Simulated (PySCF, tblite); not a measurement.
# C3H6O: deprotonation, part 3 of 4

tblite 0.8.0 and PySCF 2.14.0. Atoms count from 0. Earlier steps stand in the parts before.

## Step 24: Harmonic vibrations (C₃H₅O−, [CH-]=COC, multiplicity 1): PBE0-D3(BJ)/ma-def2-SVP

Job settings and geometry (Å):

```
{"job": {"xc": "PBE0", "basis": "ma-def2-SVP", "d3": "d3bj", "grid": 2, "kind": "hessian"}, "charge": -1, "multiplicity": 1}
C      1.350589    -0.476097     0.171556
C      0.779944     0.725712     0.312118
O     -0.581524     1.012415     0.074443
C     -1.347596    -0.072638    -0.335769
H      2.425930    -0.372459     0.432418
H      1.223778     1.692955     0.625764
H     -2.378605     0.296981    -0.482076
H     -0.963072    -0.517899    -1.273755
H     -1.336455    -0.890956     0.410215
```

Log:

```text
coarse grid: 7448 points
cycle   1  E = -191.9506117169  dE =  3.415e-01  |g| = 6.320e-01  |ddm| = 3.181e+00
cycle   2  E = -191.6290820554  dE =  3.215e-01  |g| = 1.133e+00  |ddm| = 3.419e+01
cycle   3  E = -192.0606387265  dE = -4.316e-01  |g| = 1.763e-01  |ddm| = 3.380e+01
cycle   4  E = -192.0668251324  dE = -6.186e-03  |g| = 1.197e-01  |ddm| = 6.755e-01
cycle   5  E = -192.0698957334  dE = -3.071e-03  |g| = 2.066e-02  |ddm| = 2.718e-01
cycle   6  E = -192.0699823776  dE = -8.664e-05  |g| = 9.562e-03  |ddm| = 6.877e-02
cycle   7  E = -192.0700054139  dE = -2.304e-05  |g| = 1.398e-03  |ddm| = 1.936e-02
cycle   8  E = -192.0700060661  dE = -6.522e-07  |g| = 7.032e-04  |ddm| = 1.545e-02
final grid: 71696 points
cycle   9  E = -192.1051675813  dE = -9.090e-06  |g| = 1.045e-02  |ddm| = 4.452e-02
cycle  10  E = -192.1051350970  dE =  3.248e-05  |g| = 1.645e-02  |ddm| = 5.817e-02
cycle  11  E = -192.1051899448  dE = -5.485e-05  |g| = 1.962e-03  |ddm| = 3.177e-02
cycle  12  E = -192.1051909706  dE = -1.026e-06  |g| = 2.701e-04  |ddm| = 3.421e-03
cycle  13  E = -192.1051909872  dE = -1.661e-08  |g| = 1.080e-04  |ddm| = 6.129e-04
cycle  14  E = -192.1051909901  dE = -2.850e-09  |g| = 2.416e-05  |ddm| = 6.529e-04
cycle  15  E = -192.1051909902  dE = -1.659e-10  |g| = 7.141e-06  |ddm| = 2.234e-04
cycle  16  E = -192.1051909903  dE = -1.342e-11  |g| = 2.165e-06  |ddm| = 7.789e-05
converged SCF energy = -192.1051909903

mode    cm-1
  1     185.2
  2     248.7
  3     329.5
  4     656.6
  5     737.3
  6     843.1
  7     942.3
  8    1037.4
  9    1160.8
 10    1172.1
 11    1192.0
 12    1325.5
 13    1414.2
 14    1421.4
 15    1481.6
 16    1578.6
 17    2967.3
 18    2985.9
 19    3024.5
 20    3053.8
 21    3084.7
ZPE 184.478  H(298)-E 199.436  G(298)-E 114.252 kJ/mol  S 285.71 J/(mol K)
```

Wall time 75 s (1 thread of Arm Neoverse V1, shared host); peak memory 1.4 GiB.

Zero-point energy 184.48 kJ/mol (xTB gave 171.27).

## Step 25: Single point (C3H5O−, [CH-]=COC, multiplicity 1): wB97X-D3(BJ)/ma-def2-TZVP

Geometry: PBE0-D3(BJ)/ma-def2-SVP.

Settings changed since step 24:

```diff
@@ -1,2 +1,2 @@
-{"job": {"xc": "PBE0", "basis": "ma-def2-SVP", "d3": "d3bj", "grid": 2, "kind": "hessian"}, "charge": -1, "multiplicity": 1}
+{"job": {"kind": "sp", "xc": "wB97X", "basis": "ma-def2-TZVP", "d3": "d3bj", "grid": 2}, "charge": -1, "multiplicity": 1}
 C      1.350589    -0.476097     0.171556
```

Log:

```text
coarse grid: 7448 points
cycle   1  E = -192.5034085510  dE =  4.115e-01  |g| = 6.504e-01  |ddm| = 2.182e+00
cycle   2  E = -192.5303770830  dE = -2.697e-02  |g| = 6.503e-01  |ddm| = 2.453e+00
cycle   3  E = -192.6148982852  dE = -8.452e-02  |g| = 4.917e-02  |ddm| = 1.492e+00
cycle   4  E = -192.6154753555  dE = -5.771e-04  |g| = 3.167e-02  |ddm| = 1.645e-01
cycle   5  E = -192.6157316822  dE = -2.563e-04  |g| = 1.135e-02  |ddm| = 5.364e-02
cycle   6  E = -192.6157794342  dE = -4.775e-05  |g| = 3.468e-03  |ddm| = 3.709e-02
cycle   7  E = -192.6157876707  dE = -8.237e-06  |g| = 1.711e-03  |ddm| = 1.188e-02
final grid: 71696 points
cycle   8  E = -192.6101194976  dE = -3.354e-05  |g| = 5.536e-03  |ddm| = 7.753e-02
cycle   9  E = -192.6101192803  dE =  2.174e-07  |g| = 5.961e-03  |ddm| = 1.453e-02
cycle  10  E = -192.6101249465  dE = -5.666e-06  |g| = 4.976e-04  |ddm| = 2.930e-03
cycle  11  E = -192.6101250331  dE = -8.664e-08  |g| = 2.682e-04  |ddm| = 1.591e-03
cycle  12  E = -192.6101250694  dE = -3.628e-08  |g| = 8.302e-05  |ddm| = 1.243e-03
cycle  13  E = -192.6101250771  dE = -7.678e-09  |g| = 3.812e-05  |ddm| = 1.367e-03
converged SCF energy = -192.6101250771
```

Wall time 5 s (1 thread of Arm Neoverse V1, shared host); peak memory 0.6 GiB.

## Step 26: Single point (C3H5O−, [CH-]=COC, multiplicity 1): wB97X-D3(BJ)/ma-def2-TZVP in acetonitrile

Geometry: PBE0-D3(BJ)/ma-def2-SVP.

Settings changed since step 25:

```diff
@@ -1,2 +1,2 @@
-{"job": {"kind": "sp", "xc": "wB97X", "basis": "ma-def2-TZVP", "d3": "d3bj", "grid": 2}, "charge": -1, "multiplicity": 1}
+{"job": {"kind": "sp", "xc": "wB97X", "basis": "ma-def2-TZVP", "d3": "d3bj", "grid": 2, "solvent": "acetonitrile"}, "charge": -1, "multiplicity": 1}
 C      1.350589    -0.476097     0.171556
```

Log:

```text
final grid: 71696 points
cycle   1  E = -192.7109362708  dE = -3.849e-03  |g| = 4.027e-02  |ddm| = 5.963e-01
cycle   2  E = -192.7114425407  dE = -5.063e-04  |g| = 2.896e-02  |ddm| = 1.753e-01
cycle   3  E = -192.7116879992  dE = -2.455e-04  |g| = 7.507e-03  |ddm| = 5.549e-02
cycle   4  E = -192.7117289501  dE = -4.095e-05  |g| = 3.876e-03  |ddm| = 5.175e-02
cycle   5  E = -192.7117360036  dE = -7.054e-06  |g| = 1.201e-03  |ddm| = 1.556e-02
cycle   6  E = -192.7117369558  dE = -9.522e-07  |g| = 5.472e-04  |ddm| = 3.986e-03
cycle   7  E = -192.7117371805  dE = -2.248e-07  |g| = 1.608e-04  |ddm| = 1.913e-03
cycle   8  E = -192.7117372063  dE = -2.575e-08  |g| = 3.801e-05  |ddm| = 7.688e-04
cycle   9  E = -192.7117372077  dE = -1.430e-09  |g| = 1.385e-05  |ddm| = 2.319e-04
converged SCF energy = -192.7117372077
```

Wall time 5.6 s (1 thread of Arm Neoverse V1, shared host); peak memory 0.64 GiB.

## Step 27: Deprotonation: wB97X-D3(BJ)/ma-def2-TZVP

This step combines the energies above: geometries from PBE0-D3(BJ)/ma-def2-SVP, zero-point and thermal terms from PBE0-D3(BJ)/ma-def2-SVP.

Job settings and geometry (Å):

```
{"job": {"kind": "ac", "geom": {"xc": "PBE0", "basis": "ma-def2-SVP", "d3": "d3bj", "grid": 1}, "hess": 1, "level": {"xc": "wB97X", "basis": "ma-def2-TZVP", "d3": "d3bj", "solvents": ["acetonitrile"]}}, "charge": 0, "multiplicity": 1}
C      1.339318    -0.469921     0.352258
C      0.712429     0.711692     0.423983
O     -0.543315     1.004702     0.051938
C     -1.321678    -0.032298    -0.483897
H      0.876782    -1.377969    -0.036879
H      2.370209    -0.535903     0.701257
H      1.208020     1.602733     0.820973
H     -2.301507     0.396578    -0.727415
H     -0.864224    -0.442036    -1.401650
H     -1.452621    -0.851395     0.245032
```

Output (the driver's rows laid out field by field):

```text
deprotonation site by site, wB97X-D3(BJ)/ma-def2-TZVP // PBE0-D3(BJ)/ma-def2-SVP

row 1
  formula                 C3H5O
  charge                  -1
  multiplicity            1
  smiles                  C=CO[CH2-]
  kept                    yes
  pieces                  1
  point_group             Cs
  atom                    3
  element                 C
  electronic              1745.53
  enthalpy                1708.14
  free_energy             1674.87
  solution                acetonitrile 1422.55
  vertical_detachment_ev  1.237
  share_gas               0.0001016
  share_solution          acetonitrile 6.489e-06

row 2
  formula                 C3H5O
  charge                  -1
  multiplicity            1
  smiles                  C=[C-]OC
  kept                    yes
  pieces                  1
  point_group             Cs
  atom                    1
  element                 C
  electronic              1721.93
  enthalpy                1686.81
  free_energy             1654.75
  solution                acetonitrile 1393.16
  share_gas               0.3404
  share_solution          acetonitrile 0.9143

row 3
  formula                 C3H5O
  charge                  -1
  multiplicity            1
  smiles                  [CH-]=COC
  kept                    yes
  pieces                  1
  point_group             Cs
  atom                    0
  element                 C
  electronic              1719.63
  enthalpy                1685.83
  free_energy             1653.11
  solution                acetonitrile 1399.03
  share_gas               0.6595
  share_solution          acetonitrile 0.08565
```

Wall time 7.4 min (1 thread of Arm Neoverse V1, shared host); peak memory 0.64 GiB.

Energy needed to remove a proton (kJ/mol, gas phase, 298 K for the thermal columns):

| site | product | electronic | enthalpy | free energy |
| --- | --- | --- | --- | --- |
| C3 | C=CO[CH2-] | 1745.5 | 1708.1 | 1674.9 |
| C1 | C=[C-]OC | 1721.9 | 1686.8 | 1654.8 |
| C0 | [CH-]=COC | 1719.6 | 1685.8 | 1653.1 |

Free energies in a continuum (kJ/mol, same sign; the bare proton is left unsolvated, so these are no solution acidities or basicities): acetonitrile: C3 1422.5, C1 1393.2, C0 1399.0.

## Step 28: Single point (C₃H₆O): LC-wPBE/6-31G

Geometry: PBE0-D3(BJ)/ma-def2-SVP.

Settings changed since step 27:

```diff
@@ -1,2 +1,2 @@
-{"job": {"kind": "ac", "geom": {"xc": "PBE0", "basis": "ma-def2-SVP", "d3": "d3bj", "grid": 1}, "hess": 1, "level": {"xc": "wB97X", "basis": "ma-def2-TZVP", "d3": "d3bj", "solvents": ["acetonitrile"]}}, "charge": 0, "multiplicity": 1}
+{"job": {"kind": "sp", "xc": "LC-wPBE", "basis": "6-31G", "grid": 3}, "charge": 0, "multiplicity": 1}
 C      1.339318    -0.469921     0.352258
```

Log:

```text
coarse grid: 8064 points
cycle   1  E = -192.9203141304  dE =  5.904e-01  |g| = 4.697e-01  |ddm| = 2.741e+00
cycle   2  E = -192.9318441988  dE = -1.153e-02  |g| = 4.674e-01  |ddm| = 6.701e-01
cycle   3  E = -192.9706203778  dE = -3.878e-02  |g| = 4.392e-02  |ddm| = 3.233e-01
cycle   4  E = -192.9709384598  dE = -3.181e-04  |g| = 2.752e-02  |ddm| = 5.803e-02
cycle   5  E = -192.9711325262  dE = -1.941e-04  |g| = 3.410e-03  |ddm| = 2.773e-02
cycle   6  E = -192.9711356242  dE = -3.098e-06  |g| = 1.110e-03  |ddm| = 4.775e-03
final grid: 115288 points
cycle   7  E = -192.9251413236  dE = -2.432e-05  |g| = 4.140e-03  |ddm| = 1.501e-02
cycle   8  E = -192.9251429767  dE = -1.653e-06  |g| = 3.754e-03  |ddm| = 5.758e-03
cycle   9  E = -192.9251458335  dE = -2.857e-06  |g| = 5.902e-04  |ddm| = 2.738e-03
cycle  10  E = -192.9251459926  dE = -1.590e-07  |g| = 1.502e-04  |ddm| = 6.143e-04
cycle  11  E = -192.9251459946  dE = -2.014e-09  |g| = 2.598e-05  |ddm| = 3.163e-04
converged SCF energy = -192.9251459946
```

Wall time 2.9 s (1 thread of Arm Neoverse V1, shared host).

## Step 29: Single point (C₃H₅O−, C=CO[CH2-], multiplicity 1): LC-wPBE/6-31G

Geometry: PBE0-D3(BJ)/ma-def2-SVP.

Job settings and geometry (Å):

```
{"job": {"kind": "sp", "xc": "LC-wPBE", "basis": "6-31G", "grid": 3}, "charge": -1, "multiplicity": 1}
C      1.346923    -0.510347     0.395042
C      0.760711     0.708475     0.317407
O     -0.452054     1.042643    -0.061683
C     -1.442134     0.021718    -0.499815
H      0.812429    -1.421473     0.121911
H      2.381786    -0.577084     0.739330
H      1.347381     1.598312     0.605291
H     -0.923642    -0.540738    -1.316803
H     -1.490377    -0.706183     0.348998
```

Log:

```text
coarse grid: 7448 points
cycle   1  E = -192.1836900324  dE =  4.843e-01  |g| = 5.904e-01  |ddm| = 2.758e+00
cycle   2  E = -192.1932641601  dE = -9.574e-03  |g| = 6.532e-01  |ddm| = 1.318e+00
cycle   3  E = -192.2733665856  dE = -8.010e-02  |g| = 8.151e-02  |ddm| = 6.424e-01
cycle   4  E = -192.2748966620  dE = -1.530e-03  |g| = 3.109e-02  |ddm| = 1.073e-01
cycle   5  E = -192.2751883942  dE = -2.917e-04  |g| = 7.256e-03  |ddm| = 5.956e-02
cycle   6  E = -192.2752158874  dE = -2.749e-05  |g| = 2.721e-03  |ddm| = 2.139e-02
cycle   7  E = -192.2752243892  dE = -8.502e-06  |g| = 9.030e-04  |ddm| = 1.985e-02
final grid: 105480 points
cycle   8  E = -192.2298757897  dE = -2.591e-05  |g| = 4.059e-03  |ddm| = 1.644e-02
cycle   9  E = -192.2298771918  dE = -1.402e-06  |g| = 3.841e-03  |ddm| = 7.118e-03
cycle  10  E = -192.2298801146  dE = -2.923e-06  |g| = 7.064e-04  |ddm| = 3.137e-03
cycle  11  E = -192.2298802853  dE = -1.707e-07  |g| = 2.354e-04  |ddm| = 1.222e-03
cycle  12  E = -192.2298803313  dE = -4.595e-08  |g| = 6.342e-05  |ddm| = 1.336e-03
cycle  13  E = -192.2298803280  dE =  3.323e-09  |g| = 2.879e-05  |ddm| = 3.909e-04
converged SCF energy = -192.2298803280
```

Wall time 2.9 s (1 thread of Arm Neoverse V1, shared host).

## Step 30: Single point (C3H6O): LC-wPBE/6-31G in toluene

Geometry: PBE0-D3(BJ)/ma-def2-SVP.

Job settings and geometry (Å):

```
{"job": {"kind": "sp", "xc": "LC-wPBE", "basis": "6-31G", "grid": 3, "solvent": "toluene"}, "charge": 0, "multiplicity": 1}
C      1.339318    -0.469921     0.352258
C      0.712429     0.711692     0.423983
O     -0.543315     1.004702     0.051938
C     -1.321678    -0.032298    -0.483897
H      0.876782    -1.377969    -0.036879
H      2.370209    -0.535903     0.701257
H      1.208020     1.602733     0.820973
H     -2.301507     0.396578    -0.727415
H     -0.864224    -0.442036    -1.401650
H     -1.452621    -0.851395     0.245032
```

Log:

```text
final grid: 115288 points
cycle   1  E = -192.9280005655  dE = -9.933e-05  |g| = 7.681e-03  |ddm| = 4.794e-02
cycle   2  E = -192.9280049546  dE = -4.389e-06  |g| = 7.130e-03  |ddm| = 1.249e-02
cycle   3  E = -192.9280146787  dE = -9.724e-06  |g| = 9.592e-04  |ddm| = 5.705e-03
cycle   4  E = -192.9280149682  dE = -2.895e-07  |g| = 3.142e-04  |ddm| = 1.859e-03
cycle   5  E = -192.9280150075  dE = -3.934e-08  |g| = 5.145e-05  |ddm| = 7.232e-04
cycle   6  E = -192.9280150087  dE = -1.191e-09  |g| = 2.458e-05  |ddm| = 1.099e-04
converged SCF energy = -192.9280150087
```

Wall time 2 s (1 thread of Arm Neoverse V1, shared host); peak memory 0.48 GiB.

## Step 31: Single point (C3H5O−, C=CO[CH2-], multiplicity 1): LC-wPBE/6-31G in toluene

Geometry: PBE0-D3(BJ)/ma-def2-SVP.

Job settings and geometry (Å):

```
{"job": {"kind": "sp", "xc": "LC-wPBE", "basis": "6-31G", "grid": 3, "solvent": "toluene"}, "charge": -1, "multiplicity": 1}
C      1.346923    -0.510347     0.395042
C      0.760711     0.708475     0.317407
O     -0.452054     1.042643    -0.061683
C     -1.442134     0.021718    -0.499815
H      0.812429    -1.421473     0.121911
H      2.381786    -0.577084     0.739330
H      1.347381     1.598312     0.605291
H     -0.923642    -0.540738    -1.316803
H     -1.490377    -0.706183     0.348998
```

Log:

```text
final grid: 105480 points
cycle   1  E = -192.2912626525  dE = -7.888e-04  |g| = 2.108e-02  |ddm| = 1.534e-01
cycle   2  E = -192.2913079600  dE = -4.531e-05  |g| = 1.976e-02  |ddm| = 4.190e-02
cycle   3  E = -192.2913910312  dE = -8.307e-05  |g| = 3.667e-03  |ddm| = 1.882e-02
cycle   4  E = -192.2913955577  dE = -4.526e-06  |g| = 1.345e-03  |ddm| = 8.190e-03
cycle   5  E = -192.2913964768  dE = -9.191e-07  |g| = 2.328e-04  |ddm| = 4.233e-03
cycle   6  E = -192.2913965413  dE = -6.447e-08  |g| = 1.264e-04  |ddm| = 1.314e-03
cycle   7  E = -192.2913965510  dE = -9.694e-09  |g| = 2.541e-05  |ddm| = 6.158e-04
converged SCF energy = -192.2913965510
```

Run time: 1.9 s. Hardware: 1 thread of Arm Neoverse V1, shared host.

## Step 32: Single point (C₃H₅O−, C=[C-]OC, multiplicity 1): LC-wPBE/6-31G

Geometry: PBE0-D3(BJ)/ma-def2-SVP.

Job settings and geometry (Å):

```
{"job": {"kind": "sp", "xc": "LC-wPBE", "basis": "6-31G", "grid": 3}, "charge": -1, "multiplicity": 1}
C      1.017290    -0.560639     0.805876
C      0.574037     0.732849     0.810846
O     -0.493429     1.039804    -0.049545
C     -1.059133     0.057768    -0.865333
H      0.633464    -1.405009     0.200241
H      1.850141    -0.819346     1.470748
H     -1.868448     0.532367    -1.447774
H     -0.323559    -0.380181    -1.572081
H     -1.488848    -0.782453    -0.280780
```

Log:

```text
coarse grid: 7448 points
cycle   1  E = -192.1948660281  dE =  4.468e-01  |g| = 5.904e-01  |ddm| = 2.808e+00
cycle   2  E = -192.2196278941  dE = -2.476e-02  |g| = 5.908e-01  |ddm| = 1.274e+00
cycle   3  E = -192.2849810950  dE = -6.535e-02  |g| = 6.908e-02  |ddm| = 5.693e-01
cycle   4  E = -192.2861461737  dE = -1.165e-03  |g| = 2.451e-02  |ddm| = 1.055e-01
cycle   5  E = -192.2863327864  dE = -1.866e-04  |g| = 3.947e-03  |ddm| = 6.294e-02
cycle   6  E = -192.2863413436  dE = -8.557e-06  |g| = 1.937e-03  |ddm| = 1.662e-02
final grid: 105480 points
cycle   7  E = -192.2412210613  dE = -2.285e-05  |g| = 4.207e-03  |ddm| = 1.433e-02
cycle   8  E = -192.2412217211  dE = -6.598e-07  |g| = 4.409e-03  |ddm| = 7.277e-03
cycle   9  E = -192.2412256657  dE = -3.945e-06  |g| = 4.823e-04  |ddm| = 3.614e-03
cycle  10  E = -192.2412257802  dE = -1.145e-07  |g| = 2.233e-04  |ddm| = 1.412e-03
cycle  11  E = -192.2412258086  dE = -2.835e-08  |g| = 4.608e-05  |ddm| = 1.150e-03
cycle  12  E = -192.2412258096  dE = -1.013e-09  |g| = 2.053e-05  |ddm| = 2.138e-04
converged SCF energy = -192.2412258096
```

It took 2.8 s on 1 thread of Arm Neoverse V1, shared host.

## Step 33: Single point (C3H5O−, C=[C-]OC, multiplicity 1): LC-wPBE/6-31G in toluene

Geometry: PBE0-D3(BJ)/ma-def2-SVP.

Settings changed since step 32:

```diff
@@ -1,2 +1,2 @@
-{"job": {"kind": "sp", "xc": "LC-wPBE", "basis": "6-31G", "grid": 3}, "charge": -1, "multiplicity": 1}
+{"job": {"kind": "sp", "xc": "LC-wPBE", "basis": "6-31G", "grid": 3, "solvent": "toluene"}, "charge": -1, "multiplicity": 1}
 C      1.017290    -0.560639     0.805876
```

Log:

```text
final grid: 105480 points
cycle   1  E = -192.3039515851  dE = -9.113e-04  |g| = 1.895e-02  |ddm| = 1.663e-01
cycle   2  E = -192.3040289148  dE = -7.733e-05  |g| = 1.387e-02  |ddm| = 4.106e-02
cycle   3  E = -192.3040743419  dE = -4.543e-05  |g| = 3.317e-03  |ddm| = 1.747e-02
cycle   4  E = -192.3040778157  dE = -3.474e-06  |g| = 1.357e-03  |ddm| = 7.964e-03
cycle   5  E = -192.3040784370  dE = -6.214e-07  |g| = 3.025e-04  |ddm| = 3.576e-03
cycle   6  E = -192.3040784666  dE = -2.957e-08  |g| = 7.646e-05  |ddm| = 6.387e-04
cycle   7  E = -192.3040784711  dE = -4.535e-09  |g| = 1.753e-05  |ddm| = 4.345e-04
converged SCF energy = -192.3040784711
```

Run time: 1.9 s. Hardware: 1 thread of Arm Neoverse V1, shared host.

## Step 34: Single point (C₃H₅O−, [CH-]=COC, multiplicity 1): LC-wPBE/6-31G

Geometry: PBE0-D3(BJ)/ma-def2-SVP.

Job settings and geometry (Å):

```
{"job": {"kind": "sp", "xc": "LC-wPBE", "basis": "6-31G", "grid": 3}, "charge": -1, "multiplicity": 1}
C      1.350589    -0.476097     0.171556
C      0.779944     0.725712     0.312118
O     -0.581524     1.012415     0.074443
C     -1.347596    -0.072638    -0.335769
H      2.425930    -0.372459     0.432418
H      1.223778     1.692955     0.625764
H     -2.378605     0.296981    -0.482076
H     -0.963072    -0.517899    -1.273755
H     -1.336455    -0.890956     0.410215
```

Log:

```text
coarse grid: 7448 points
cycle   1  E = -192.1762105881  dE =  5.101e-01  |g| = 6.476e-01  |ddm| = 2.778e+00
cycle   2  E = -192.2175231129  dE = -4.131e-02  |g| = 5.712e-01  |ddm| = 1.334e+00
cycle   3  E = -192.2844580139  dE = -6.693e-02  |g| = 5.356e-02  |ddm| = 5.469e-01
cycle   4  E = -192.2852015425  dE = -7.435e-04  |g| = 2.601e-02  |ddm| = 9.560e-02
cycle   5  E = -192.2854010058  dE = -1.995e-04  |g| = 1.027e-02  |ddm| = 4.369e-02
cycle   6  E = -192.2854296697  dE = -2.866e-05  |g| = 2.030e-03  |ddm| = 1.702e-02
cycle   7  E = -192.2854349917  dE = -5.322e-06  |g| = 7.385e-04  |ddm| = 1.345e-02
final grid: 105480 points
cycle   8  E = -192.2402887373  dE = -2.004e-05  |g| = 4.052e-03  |ddm| = 1.424e-02
cycle   9  E = -192.2402900861  dE = -1.349e-06  |g| = 3.883e-03  |ddm| = 6.935e-03
cycle  10  E = -192.2402930559  dE = -2.970e-06  |g| = 5.117e-04  |ddm| = 2.921e-03
cycle  11  E = -192.2402931305  dE = -7.467e-08  |g| = 1.586e-04  |ddm| = 8.417e-04
cycle  12  E = -192.2402931450  dE = -1.445e-08  |g| = 6.361e-05  |ddm| = 6.658e-04
cycle  13  E = -192.2402931463  dE = -1.325e-09  |g| = 1.408e-05  |ddm| = 1.669e-04
converged SCF energy = -192.2402931463
```

Run time: 2.9 s. Hardware: 1 thread of Arm Neoverse V1, shared host.

## Step 35: Single point (C3H5O−, [CH-]=COC, multiplicity 1): LC-wPBE/6-31G in toluene

Geometry: PBE0-D3(BJ)/ma-def2-SVP.

Settings changed since step 34:

```diff
@@ -1,2 +1,2 @@
-{"job": {"kind": "sp", "xc": "LC-wPBE", "basis": "6-31G", "grid": 3}, "charge": -1, "multiplicity": 1}
+{"job": {"kind": "sp", "xc": "LC-wPBE", "basis": "6-31G", "grid": 3, "solvent": "toluene"}, "charge": -1, "multiplicity": 1}
 C      1.350589    -0.476097     0.171556
```

Log:

```text
final grid: 105480 points
cycle   1  E = -192.3012124828  dE = -5.928e-04  |g| = 1.375e-02  |ddm| = 1.331e-01
cycle   2  E = -192.3012687171  dE = -5.623e-05  |g| = 8.031e-03  |ddm| = 3.415e-02
cycle   3  E = -192.3012883308  dE = -1.961e-05  |g| = 2.828e-03  |ddm| = 1.371e-02
cycle   4  E = -192.3012911936  dE = -2.863e-06  |g| = 9.701e-04  |ddm| = 7.634e-03
cycle   5  E = -192.3012915422  dE = -3.485e-07  |g| = 2.559e-04  |ddm| = 2.458e-03
cycle   6  E = -192.3012915590  dE = -1.686e-08  |g| = 8.858e-05  |ddm| = 4.380e-04
cycle   7  E = -192.3012915630  dE = -3.975e-09  |g| = 1.429e-05  |ddm| = 2.948e-04
converged SCF energy = -192.3012915630
```

Run time: 1.9 s. Hardware: 1 thread of Arm Neoverse V1, shared host.

(Continued in part 4 of 4.)
